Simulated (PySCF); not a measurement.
Compound: C₃H₇NO₂.
SMILES with atom numbers: `[CH3:1][CH:2]([CH3:3])[N+:4](=[O:5])[O-:6]` (hydrogens: H7, H8, H9 on C1; H10 on C2; H11, H12, H13 on C3)

Geometry (PBE0-D3(BJ)/def2-SVP, Å), atoms numbered from 1 in this order:
```
atom  x, y, z in Å
C1    -0.9877   -0.9516   -0.0550
C2    -0.2132    0.2994   -0.4215
C3     1.2880    0.0905   -0.4754
N4    -0.5077    1.3636    0.6103
O5    -1.0226    2.3854    0.2230
O6    -0.2029    1.1143    1.7538
H7    -0.6609   -1.3279    0.9246
H8    -2.0688   -0.7546   -0.0159
H9    -0.8077   -1.7295   -0.8106
H10   -0.5854    0.7370   -1.3566
H11    1.5269   -0.6620   -1.2403
H12    1.6582   -0.2641    0.4970
H13    1.8109    1.0223   -0.7354
```

Level of theory: PBE0-D3(BJ)/def2-SVP geometry optimisation, gas phase (PySCF).

Masses are those of the commonest isotopes; rigid-rotor values at the optimised geometry. The values belong to one conformer with, in the numbering `[CH3:1][CH:2]([CH3:3])[N+:4](=[O:5])[O-:6]`, C1–C2–N4–O5 -119°.

(1) What are A, B and C (MHz)?

(2) What kind of rotor is it?

(3) Is it planar, by Δ = Ic − Ia − Ib?

(4) Give the other two planar moments, Paa and Pbb, and the rms extents of the mass along the axes.

(5) List the rotational levels J(Ka,Kc) to J = 4 (MHz).

(6) Predict some low-J microwave lines.

(7) Estimate the classical rotational partition function at 10 K, 50 K and 200 K.

Answers

(1) Ia = 97.34, Ib = 172.26, Ic = 184.75 u·Å²; 505379 MHz·u·Å²/I gives A = 5192, B = 2934, C = 2735 MHz.

(2) An asymmetric top: κ = (2 × 2934 − 5192 − 2735)/(5192 − 2735) = -0.84.

(3) Not planar: Δ = Ic − Ia − Ib = -84.84 u·Å². For a rigid frame Δ = −2 Σ m c², so Σ m c² = 42.42 u·Å² lies off the ab plane: 5.51 from hydrogen and 36.91 from heavier atoms. The atom farthest from that plane is 1.57 Å away.

(4) Paa = Σ m a² = (Ib + Ic − Ia)/2 = 129.84 and Pbb = Σ m b² = (Ia + Ic − Ib)/2 = 54.92 u·Å². With the mass M = 89.05 u, the rms extents √(P/M) along a, b and c are 1.21, 0.79, 0.69 Å.

(5) Above 0(0,0):
J = 1: 1(0,1) 5669, 1(1,1) 7928, 1(1,0) 8126
J = 2: 2(0,2) 16995, 2(1,2) 19068, 2(1,1) 19663, 2(2,1) 26438, 2(2,0) 26450
J = 3: 3(0,3) 33954, 3(1,3) 35770, 3(1,2) 36961, 3(2,2) 43446, 3(2,1) 43508, 3(3,1) 55240, 3(3,0) 55241
J = 4: 4(0,4) 56509, 4(1,4) 58027, 4(1,3) 60008, 4(2,3) 66113, 4(2,2) 66298, 4(3,2) 77941, 4(3,1) 77945, 4(4,1) 94422, 4(4,0) 94422
Those of J = 1 are B + C, A + C and A + B.

(6) The dipole components are |μa| = 3.56 D, |μb| = 0.06 D, |μc| = 0.92 D. Intensities carry the squares of the components, which stand as 1.00 : 0.00 : 0.07 (a : b : c). Some lines, for components of 0.1 D or more:

```
type  branch         J(Ka,Kc)    MHz  lower level (cm⁻¹)
   a       Q  2(1,1) ← 2(1,2)    595               0.636
   c       Q  2(1,2) ← 2(0,2)   2072               0.567
   c       Q  1(1,1) ← 1(0,1)   2258               0.189
   a       R  1(0,1) ← 0(0,0)   5669               0.000
   c       Q  2(2,1) ← 2(1,1)   6775               0.656
   c       R  1(1,0) ← 0(0,0)   8126               0.000
   a       R  2(1,2) ← 1(1,1)  11140               0.264
   a       R  2(0,2) ← 1(0,1)  11326               0.189
   a       R  2(1,1) ← 1(1,0)  11537               0.271
   c       R  2(1,1) ← 1(0,1)  13994               0.189
   c       R  2(2,0) ← 1(1,0)  18324               0.271
   c       R  2(2,1) ← 1(1,1)  18510               0.264
```

(7) Point group Cs, symmetry number σ = 1; q = (√π/σ)·√((kT/h)³/(ABC)), k/h = 20836.6 MHz/K: 826 at 10 K, 9230 at 50 K, 73900 at 200 K.

PBE0-D3(BJ)/def2-SVP frequencies: not computed here. Constants of a rigid frame at the computed geometry: no zero-point averaging, no centrifugal distortion. A rigid rotor knows nothing of internal rotation, which can split or shift real lines. Quadrupole hyperfine structure (14N) is left out.

On an x86-64 server with one thread, on a shared host, this took 43 s wall. That covers the optimisation of the geometry.
